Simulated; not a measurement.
## Energy profile

The step: CH₃NO₂ ([NH][C]([OH])[OH]) + HF → CH₃NO₂ ([NH2][C]([O])[OH]) + HF; bonds formed: H1–F7, N5–H6; bonds broken: H1–O2, H6–F7 (atoms numbered as in the saddle structure below).

```
9
angstrom
H 0.1568 0.9506 -1.1319
O -0.6076 0.2477 -1.0497
C -0.3768 -0.3663 0.0678
O -1.2270 -1.3215 0.3990
N 0.6292 -0.0530 0.8057
H 1.2215 0.8738 0.2136
F 1.3440 1.6184 -0.6733
H -1.8969 -1.3842 -0.2941
H 0.7568 -0.5656 1.6629
```

Electronic energies by CCSD(T) at an estimated basis limit (MP2 extrapolated from triple and quadruple zeta, plus CCSD(T) − MP2 in triple zeta), on PBE0-D4/def2-TZVP structures; CH₄FNO₂, closed shell; no counterpoise correction. Computed with an electronic-structure code (basis: def2-TZVPP and def2-QZVPP); correlated methods freeze the cores. Extrapolation: Hartree–Fock as exp(−7.88 √X), correlation as X^−2.97.

Q: Give the profile in eV, counted from the separated reactants. (An estimate is asked for; the value comes from the calculation.)

A: Computed:
```
                                                                                                      point      eV
separated: CH₃NO₂ (linked as [NH][C]([OH])[OH]; H1, O2, C3, O4, N5, H8, H9; singlet) + HF (H6, F7; singlet)   0.000
                                                                                            start structure  -0.671
                                                                                                     saddle  -0.537
                                                                                              end structure  -1.337
separated: HF (H1, F7; singlet) + CH₃NO₂ (linked as [NH2][C]([O])[OH]; O2, C3, O4, N5, H6, H8, H9; singlet)  -0.789
```
The saddle lies below the separated reactants: the barrier is submerged.

T1 diagnostic: at most 0.015.

For scale, one of the runs: CCSD(T)/def2-TZVPP, 211 basis functions (an equivalent command: `dft run in.yaml --threads 4`). Time: 73 s of wall clock on 4 CPU threads; the host was shared. Peak host memory: 3.4 GiB.
